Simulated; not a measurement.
Abridged output of a molecular run:

```
Functional definition: HF
1033 factors; integrals over basis functions are off by at most 1.4e-3 eV
mean field evaluation 1: about -11710.4190 eV, gradient 4.6e1 eV
mean field evaluation 2: about -11710.5791 eV, gradient 4.6e1 eV
mean field evaluation 4: about -11714.7015 eV, gradient 3.5e0 eV
mean field evaluation 8: about -11714.7451 eV, gradient 2.4e-1 eV
mean field -11714.74529632 eV, -430.5089491003 hartree, gradient 1.9e-6 eV, S^2 0.000000; 0 other end points of the search recorded, 0 dependent functions left out
6 core orbitals not correlated: weight in the atoms' cores, before any rotation towards them, 1.000 or more for the frozen orbitals, at most 0.000 for the correlated occupied ones
reference -11714.74529632 eV, -430.5089491003 hartree; 19, 19 occupied and 79, 79 virtual orbitals, 1033 factors
second order -26.91031346 eV of doubles, -0.00000000 eV of singles
cycle   1  -27.14971910 eV  change   -2.4e-1 eV  update   1.0e-1
cycle   2  -27.69773971 eV  change   -5.5e-1 eV  update   2.7e-2
cycle   3  -27.83227251 eV  change   -1.3e-1 eV  update   1.3e-2
cycle   4  -27.82716225 eV  change    5.1e-3 eV  update   2.4e-3
cycle   5  -27.82645390 eV  change    7.1e-4 eV  update   9.5e-4
cycle   6  -27.82680190 eV  change   -3.5e-4 eV  update   2.6e-4
cycle   7  -27.82663153 eV  change    1.7e-4 eV  update   8.8e-5
cycle   8  -27.82656373 eV  change    6.8e-5 eV  update   2.6e-5
cycle   9  -27.82656723 eV  change   -3.5e-6 eV  update   8.5e-6
perturbative correction -0.61111424 eV, -0.0224580341 hartree
Total energy: -11743.18297779 eV, -431.5540146184 hartree
```

Its atoms:

Cartesian coordinates in Å:
```
C -0.353 1.046 -0.590
N 0.613 0.010 -0.268
C 0.238 -0.896 0.719
F 0.063 -0.284 1.894
F 1.179 -1.832 0.857
F -0.924 -1.555 0.474
H -1.293 0.657 -0.998
H 0.097 1.720 -1.318
H -0.573 1.624 0.307
H 0.953 -0.490 -1.078
```

(1) Which basis set was used?
A. def2-SVP
B. cc-pV(Q+d)Z
C. def2-TZVPP
D. cc-pV(T+d)Z

(2) Write the keys of the input that set method, charge and spin (a neutral closed shell needs none for the last two).

Results:

(1) A. It gives 104 functions.

(2) 
```yaml
correlation: {method: ccsd_t}
```

Wall-clock times of runs on this molecule (10 atoms): CCSD(T)/def2-SVP single point, 8.5 s; CCSD(T)/def2-TZVPP single point, 2.6 min. They ran on 4 threads of Intel Xeon Platinum 8259CL. The hosts were shared, so the times are rough. The program was a development build.
